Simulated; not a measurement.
Input for the program: R-CCSD(T)/aug-cc-pVTZ on C2H4O (a complex).

Input:
```yaml
crystal:
  periodic: [false, false, false]
  atoms:
    - {symbol: O, position_ang: [0.08451706, -0.31129143, -0.10994372]}
    - {symbol: H, position_ang: [0.94369633, -0.13828417, -0.50903880]}
    - {symbol: H, position_ang: [-0.54012803, 0.24480787, -0.58740955]}
    - {symbol: C, position_ang: [-0.05012647, -0.12267823, 3.10197481]}
    - {symbol: C, position_ang: [-0.08338719, 0.02286964, 4.29100430]}
    - {symbol: H, position_ang: [-0.01883584, -0.24593801, 2.03994958]}
    - {symbol: H, position_ang: [-0.11398063, 0.14773066, 5.34559649]}
basis:
  gaussian:
    orbitals: aug-cc-pVTZ
magnetization: {spin_polarized: false}
correlation: {method: ccsd_t, electrons: outside_noble_gas}
scf: {lower_state_search: off}
```

Output:

```
WARN dft: RAYON_NUM_THREADS=1 ignored (pool sized by the plan → 1); use --threads N
Functional definition: HF
these checks for a lower state are left out or cut short: stability, starts, cluster_reference, orbital_swaps, neighbouring_geometries, increment
integrals: 1.23 GiB planned
1329 factors; integrals over basis functions are off by at most 8.4e-4 eV
mean field: 0.59 GiB planned
mean field evaluation 1: about -4157.6650 eV, gradient 4.1e1 eV
mean field evaluation 2: about -4157.6662 eV, gradient 4.1e1 eV
mean field evaluation 4: about -4160.9674 eV, gradient 3.3e0 eV
mean field evaluation 8: about -4160.9984 eV, gradient 1.1e-4 eV
mean field -4160.99838143 eV, -152.9138700915 hartree, gradient 2.5e-6 eV, S^2 0.000000; 0 other end points of the search recorded, 0 dependent functions left out
3 core orbitals not correlated
reference -4160.99838143 eV, -152.9138700915 hartree; 9, 9 occupied and 218, 218 virtual orbitals, 1329 factors
second order -15.88250955 eV of doubles, -0.00000000 eV of singles
coupled cluster: 1.60 GiB planned
cycle   1  -15.82619266 eV  change    5.6e-2 eV  update   8.5e-2
cycle   2  -16.22328952 eV  change   -4.0e-1 eV  update   2.6e-2
cycle   3  -16.31635998 eV  change   -9.3e-2 eV  update   1.3e-2
cycle   4  -16.31190253 eV  change    4.5e-3 eV  update   3.4e-3
cycle   5  -16.31426977 eV  change   -2.4e-3 eV  update   1.4e-3
cycle   6  -16.31503272 eV  change   -7.6e-4 eV  update   3.4e-4
cycle   7  -16.31497092 eV  change    6.2e-5 eV  update   1.1e-4
cycle   8  -16.31499219 eV  change   -2.1e-5 eV  update   3.0e-5
cycle   9  -16.31500648 eV  change   -1.4e-5 eV  update   1.0e-5
perturbative correction -0.70103464 eV, -0.0257625478 hartree
Total energy: -4178.01442255 eV, -153.5391980688 hartree
Checks for a lower state left out: stability, starts, cluster_reference, orbital_swaps, neighbouring_geometries, increment
```

The run converged.

Cost: roughly 5 core-minutes.
